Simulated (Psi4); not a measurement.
# SiNH2Cl (SMILES N[Si]Cl) at TPSSh/def2-TZVP

What is the vertical ionisation energy of SiNH2Cl at TPSSh/def2-TZVP? 

The results are computed with Psi4 1.11.

## Step 1: Starting point

The species is SiNH2Cl (5 atoms), meant as a singlet with charge 0. SMILES: `N[Si]Cl`. The shape is that of a PBE0-D4/def2-TZVP optimisation. This is one conformer, not always the lowest.

Bond lengths: N1–Si2 1.701 Å, Si2–Cl3 2.104 Å, N1–H4 1.009 Å, N1–H5 1.010 Å. Angles: N1–Si2–Cl3 98.2°, Si2–N1–H4 121.0°, Si2–N1–H5 126.0°, H4–N1–H5 113.0°.

## Step 2: Energy and gradient at TPSSh/def2-TZVP

calc.py

```python
import psi4

psi4.set_memory('1600 MB')
psi4.set_num_threads(1)
psi4.set_output_file('clh2nsi.out', False)

geom = psi4.geometry("""
0 1
N     -0.148200     0.583400    -0.233900
Si    -0.116200    -0.341800     1.192600
Cl     0.649000    -2.124500     0.377300
H     -0.473300     1.538600    -0.227400
H      0.138600     0.270600    -1.150000
symmetry c1
no_reorient
no_com
""")

options = {'basis': 'def2-TZVP', 'puream': True, 'e_convergence': 1e-09, 'd_convergence': 1e-08, 'scf_type': 'pk', 'dft_radial_points': 99, 'dft_spherical_points': 590}
psi4.set_options(options)

result, w = psi4.gradient("tpssh", molecule=geom, return_wfn=True)
psi4.oeprop(w, "LOWDIN_CHARGES", "QUADRUPOLE", "DIPOLE")
print('gradient / Eh bohr^-1')
print(result.np.round(6))
print(f'energy = {w.energy():.10f} Eh')
```

Launch:

```bash
$ python calc.py
```

clh2nsi.out:

```text
[...]
  Running in c1 symmetry.
[...]
  Nuclear repulsion =  131.390318799166209
[...]
  Multiplicity = 1
[...]
  Nalpha       = 20
  Nbeta        = 20
[...]
    Number of basis functions: 117
[...]
   @RKS iter   1:  -805.43769776072497   -9.53684e-02   8.10100e-03 ADIIS/DIIS
[...]
   @RKS iter  12:  -805.77986769174800   -7.38964e-12   9.50528e-09 DIIS
[...]
    Orbital Energies [Eh]
    ---------------------
    Doubly Occupied:
       1A   -101.356128     2A    -66.014408     3A    -14.261437
       4A     -9.359330     5A     -7.103637     6A     -7.100313
       7A     -7.099056     8A     -5.239423     9A     -3.589121
      10A     -3.587049    11A     -3.582091    12A     -0.859118
      13A     -0.786278    14A     -0.506195    15A     -0.503548
      16A     -0.385312    17A     -0.327616    18A     -0.310312
      19A     -0.285007    20A     -0.241229
[...]
  @RKS Final Energy:  -805.77986769174800
   => Energetics <=
    Nuclear Repulsion Energy =            131.3903187991662094
    One-Electron Energy =               -1374.3553820968099899
    Two-Electron Energy =                 488.5526909001496279
    DFT Exchange-Correlation Energy =     -51.3674952942538425
    Empirical Dispersion Energy =           0.0000000000000000
    VV10 Nonlocal Energy =                  0.0000000000000000
    Total Energy =                       -805.7798676917479952
[...]
  -Total Gradient:
     Atom            X                  Y                   Z
    ------   -----------------  -----------------  -----------------
       1       -0.000038915352    -0.000159316606     0.000482654318
       2        0.000847161773     0.000063834940    -0.004405442807
       3       -0.000967901722     0.002319042204     0.000922000672
       4        0.000703442214    -0.002385227554     0.000528955423
       5       -0.000545215737     0.000166497055     0.002470783980
[...]
 Multipole Moments:
 ------------------------------------------------------------------------------------
     Multipole            Electronic (a.u.)      Nuclear  (a.u.)        Total (a.u.)
 ------------------------------------------------------------------------------------
 L = 1.  Multiply by 2.5417464519 to convert [e a0] to [Debye]
 Dipole X            :        -15.3853711           15.1822487           -0.2031224
 Dipole Y            :         67.0711598          -66.1568550            0.9143048
 Dipole Z            :        -38.5168442           37.9755583           -0.5412860
 Magnitude           :                                                    1.0817590
 L = 2.  Multiply by 1.3450342976 to convert [e a0^2] to [Debye ang]
 Quadrupole XX       :        -51.6779281           27.6629562          -24.0149719
 Quadrupole XY       :         86.6084376          -86.3465679            0.2618697
[...]
```

On the terminal:

```text
gradient / Eh bohr^-1
[[-3.900e-05 -1.590e-04  4.830e-04]
 [ 8.470e-04  6.400e-05 -4.405e-03]
 [-9.680e-04  2.319e-03  9.220e-04]
 [ 7.030e-04 -2.385e-03  5.290e-04]
 [-5.450e-04  1.660e-04  2.471e-03]]
energy = -805.7798676917 Eh
```

Wall time 32 s (1 thread of Intel Xeon 6975P-C (Granite Rapids), shared host); peak memory 0.71 GiB.

## Step 3: The doublet cation

clh2nsi_ase.py

```python
import numpy as np
from ase.calculators.psi4 import Psi4
from ase import Atoms

atoms = Atoms(['N', 'Si', 'Cl', 'H', 'H'], positions=[
    [-0.148200, 0.583400, -0.233900],
    [-0.116200, -0.341800, 1.192600],
    [0.649000, -2.124500, 0.377300],
    [-0.473300, 1.538600, -0.227400],
    [0.138600, 0.270600, -1.150000],
])
calc = Psi4(atoms=atoms, method='tpssh', basis='def2-TZVP', memory='1600MB', num_threads=1, charge=1, multiplicity=2, label='psi4-calc', reference='uks')
calc.psi4.set_options({'puream': True, 'e_convergence': 1e-09, 'd_convergence': 1e-08, 'scf_type': 'pk', 'dft_radial_points': 99, 'dft_spherical_points': 590, 'maxiter': 200})
atoms.calc = calc

forces = atoms.get_forces()
print(f'energy: {atoms.get_potential_energy():.6f} eV')
print('forces / eV A^-1')
print(np.round(forces, 5))
```

Launch:

```bash
$ python clh2nsi_ase.py
```

psi4-calc.dat:

```text
[...]
  Running in c1 symmetry.
[...]
  Nuclear repulsion =  131.390318799166209
[...]
  Multiplicity = 2
[...]
  Nalpha       = 20
  Nbeta        = 19
[...]
    Number of basis functions: 117
[...]
   @UKS iter   1:  -805.12628388907558    2.16045e-01   7.65365e-03 ADIIS/DIIS
[...]
   @UKS iter  15:  -805.43974094603777   -1.28466e-11   6.49514e-09 DIIS
[...]
   @S^2 Observed:                7.584416531E-01
[...]
    Orbital Energies [Eh]
    ---------------------
    Alpha Occupied:
       1A   -101.612601     2A    -66.329822     3A    -14.502439
       4A     -9.612456     5A     -7.361049     6A     -7.351704
       7A     -7.351617     8A     -5.550159     9A     -3.899916
      10A     -3.898435    11A     -3.894477    12A     -1.090383
      13A     -1.029459    14A     -0.758482    15A     -0.726340
      16A     -0.635170    17A     -0.559540    18A     -0.555127
      19A     -0.528039    20A     -0.511881
    Alpha Virtual:
      21A     -0.329798    22A     -0.254670    23A     -0.188031
      24A     -0.121649    25A     -0.107017    26A     -0.053391
[...]
  @UKS Final Energy:  -805.43974094603777
   => Energetics <=
    Nuclear Repulsion Energy =            131.3903187991662094
    One-Electron Energy =               -1363.9771957332716283
    Two-Electron Energy =                 478.2402983858723360
    DFT Exchange-Correlation Energy =     -51.0931623978046119
    Empirical Dispersion Energy =           0.0000000000000000
    VV10 Nonlocal Energy =                  0.0000000000000000
    Total Energy =                       -805.4397409460376593
[...]
 Multipole Moments:
 ------------------------------------------------------------------------------------
     Multipole            Electronic (a.u.)      Nuclear  (a.u.)        Total (a.u.)
 ------------------------------------------------------------------------------------
 L = 1.  Multiply by 2.5417464519 to convert [e a0] to [Debye]
 Dipole X            :          0.5246612           -1.1210147           -0.5963535
 Dipole Y            :         -2.9488150            4.5469305            1.5981154
 Dipole Z            :          2.4057100           -2.1290867            0.2766234
 Magnitude           :                                                    1.7280425
[...]
  -Total Gradient:
     Atom            X                  Y                   Z
    ------   -----------------  -----------------  -----------------
       1        0.009641307546    -0.005760556697    -0.038943931698
       2       -0.020543135390     0.024337313673     0.062277678610
       3        0.011676873956    -0.018595757733    -0.027223566171
       4        0.001890500281    -0.006635255927     0.001811457730
       5       -0.002666896091     0.006658664732     0.002077636154
[...]
```

On the terminal:

```text
energy: -21917.131710 eV
forces / eV A^-1
[[-0.49578  0.29622  2.00258]
 [ 1.05637 -1.25147 -3.20245]
 [-0.60045  0.95623  1.39989]
 [-0.09721  0.3412  -0.09315]
 [ 0.13714 -0.3424  -0.10684]]
```

Run time: 53 s. Hardware: 1 thread of Intel Xeon 6975P-C (Granite Rapids), shared host; peak memory 0.71 GiB.

## Step 4: What came out

Level: TPSSh/def2-TZVP.

| quantity | value |
| --- | --- |
| singlet SiNH2Cl: total energy | -805.77987 Eh |
| singlet SiNH2Cl: dipole moment | 2.75 D |
| singlet SiNH2Cl: HOMO energy | -6.56 eV |
| singlet SiNH2Cl: LUMO energy | -1.96 eV |
| singlet SiNH2Cl: HOMO–LUMO gap | 4.61 eV |
| singlet SiNH2Cl: largest force on an atom | 0.231 eV/Å |
| doublet cation: total energy | -805.43974 Eh |
| doublet cation: HOMO energy (highest over α and β) | -13.93 eV |
| doublet cation: LUMO energy (lowest over α and β) | -11.88 eV |
| doublet cation: ⟨S²⟩ | 0.758 |
| doublet cation: largest force on an atom | 3.597 eV/Å |
| vertical ionisation energy (to the doublet cation) | 9.255 eV |

**Reading.** The vertical ionisation energy comes to 9.26 eV (213 kcal/mol). −ε(HOMO) before ionisation, 6.56 eV, is 2.69 eV below this ionisation energy.
